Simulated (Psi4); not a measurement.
**OH− (hydroxide): PBE/jun-cc-pVTZ (sweep point 8)**

Aim: the vertical ionisation energy of OH− (hydroxide) at PBE/jun-cc-pVTZ (sweep point 8), from 2 runs. 

The results are computed with Psi4 1.11.

## Step 1: The structure to begin with

OH−: 2 atoms, total charge -1, spin state singlet. As SMILES, `[OH-]`. The shape is that of a PBE0-D4/def2-TZVPD optimisation.

Bond lengths: O1–H2 0.964 Å.

## Step 2: The energy at PBE/jun-cc-pVTZ (sweep point 8)

input.inp reads:

```
memory 1600 mb

molecule {
  -1 1
  O      0.411800    -0.131800     0.212500
  H     -0.411800     0.131800    -0.212500
  symmetry c1
}

set globals {
  basis                jun-cc-pVTZ
  reference            rks
  puream               true
  scf_type             pk
  dft_radial_points    99
  dft_spherical_points 590
}

e, wfn = energy('pbe', return_wfn=True)
```

The run is started by

```console
$ psi4 -n 1 input.inp input.out
```

input.out:

```text
[...]
  Running in c1 symmetry.
[...]
  Nuclear repulsion =    4.393567039872164
[...]
  Multiplicity = 1
[...]
  Nalpha       = 5
  Nbeta        = 5
[...]
    Number of basis functions: 53
[...]
   @RKS iter   1:   -75.33244450953441    1.39703e-02   1.93332e-02 ADIIS/DIIS
[...]
   @RKS iter   9:   -75.75391841083216   -1.26889e-08   5.72075e-07 DIIS
[...]
    Orbital Energies [Eh]
    ---------------------
    Doubly Occupied:
       1A    -18.406518     2A     -0.520158     3A     -0.053322
       4A      0.080867     5A      0.080867
[...]
  @RKS Final Energy:   -75.75391841083216
   => Energetics <=
    Nuclear Repulsion Energy =              4.3935670398721642
    One-Electron Energy =                -116.2158466996264536
    Two-Electron Energy =                  45.0907400952834010
    DFT Exchange-Correlation Energy =      -9.0223788463612671
    Empirical Dispersion Energy =           0.0000000000000000
    VV10 Nonlocal Energy =                  0.0000000000000000
    Total Energy =                        -75.7539184108321564
[...]
 Multipole Moments:
 ------------------------------------------------------------------------------------
     Multipole            Electronic (a.u.)      Nuclear  (a.u.)        Total (a.u.)
 ------------------------------------------------------------------------------------
 L = 1.  Multiply by 2.5417464519 to convert [e a0] to [Debye]
 Dipole X            :         -0.0000000           -0.0000000           -0.0000000
 Dipole Y            :         -0.0000000           -0.0000000           -0.0000000
 Dipole Z            :          0.3529609           -0.8494811           -0.4965202
 Magnitude           :                                                    0.4965202
[...]
```

It took 3.3 s on 1 thread of Intel Xeon 6975P-C (Granite Rapids), shared host; peak memory 0.42 GiB.

## Step 3: Doublet neutral OH, same level

input.inp reads:

```
memory 1600 mb

molecule mol {
  0 2
  O      0.411800    -0.131800     0.212500
  H     -0.411800     0.131800    -0.212500
  symmetry c1
}

set basis jun-cc-pVTZ
set reference uks
set puream true
set scf_type pk
set dft_radial_points 99
set dft_spherical_points 590
set maxiter 150

e_tot = energy('pbe')
print_variables()
```

The run is started by

```console
$ psi4 input.inp input.out -n 1
```

input.out:

```text
[...]
  Running in c1 symmetry.
[...]
  Nuclear repulsion =    4.393567039872164
[...]
  Multiplicity = 2
[...]
  Nalpha       = 5
  Nbeta        = 4
[...]
    Number of basis functions: 53
[...]
   @UKS iter   1:   -75.61201962244310   -2.65605e-01   8.30845e-03 DIIS/ADIIS
[...]
   @UKS iter   7:   -75.68198389289562   -2.78413e-08   6.13184e-07 DIIS
[...]
   @S^2 Observed:                7.521852722E-01
[...]
    Orbital Energies [Eh]
    ---------------------
    Alpha Occupied:
       1A    -18.831978     2A     -0.938055     3A     -0.430799
       4A     -0.367281     5A     -0.294198
    Alpha Virtual:
       6A      0.002549     7A      0.080814     8A      0.089144
       9A      0.089415    10A      0.146619    11A      0.431711
      12A      0.446758    13A      0.451117    14A      0.476245
      15A      0.477275    16A      0.573735    17A      0.662513
      18A      0.696223    19A      0.736805    20A      1.000384
      21A      1.012255    22A      1.133328    23A      1.340301
      24A      1.739844    25A      1.770701    26A      1.771841
[...]
  @UKS Final Energy:   -75.68198389289562
   => Energetics <=
    Nuclear Repulsion Energy =              4.3935670398721642
    One-Electron Energy =                -112.6359138390183716
    Two-Electron Energy =                  41.3542304759661477
    DFT Exchange-Correlation Energy =      -8.7938675697155535
    Empirical Dispersion Energy =           0.0000000000000000
    VV10 Nonlocal Energy =                  0.0000000000000000
    Total Energy =                        -75.6819838928956159
[...]
 Multipole Moments:
 ------------------------------------------------------------------------------------
     Multipole            Electronic (a.u.)      Nuclear  (a.u.)        Total (a.u.)
 ------------------------------------------------------------------------------------
 L = 1.  Multiply by 2.5417464519 to convert [e a0] to [Debye]
 Dipole X            :          0.0000000           -0.0000000            0.0000000
 Dipole Y            :         -0.0000000           -0.0000000           -0.0000000
 Dipole Z            :          0.2130060           -0.8494811           -0.6364751
 Magnitude           :                                                    0.6364751
[...]
```

It took 3.6 s on 1 thread of Intel Xeon 6975P-C (Granite Rapids), shared host; peak memory 0.42 GiB.

## Step 4: Outcome

Level: PBE/jun-cc-pVTZ (sweep point 8).

| quantity | value |
| --- | --- |
| singlet OH−: total energy | -75.75392 Eh |
| singlet OH−: HOMO energy | 2.20 eV |
| singlet OH−: LUMO energy | 6.52 eV |
| singlet OH−: HOMO–LUMO gap (to an unbound level, set by the basis) | 4.32 eV |
| doublet neutral OH: total energy | -75.68198 Eh |
| doublet neutral OH: dipole moment | 1.62 D |
| doublet neutral OH: HOMO energy (highest over α and β) | -7.38 eV |
| doublet neutral OH: LUMO energy (lowest over α and β) | -6.47 eV |
| doublet neutral OH: ⟨S²⟩ | 0.752 |
| vertical ionisation energy (to the doublet neutral) | 1.957 eV |

What this shows: Removing an electron at fixed nuclei costs 1.96 eV (189 kJ/mol). The negative HOMO energy of the first species, -2.20 eV, lies 4.16 eV below that difference. The HOMO (singlet OH−) lies at positive energy, 2.20 eV, as semi-local functionals often give for anions; only total energies tell whether the electron is bound.
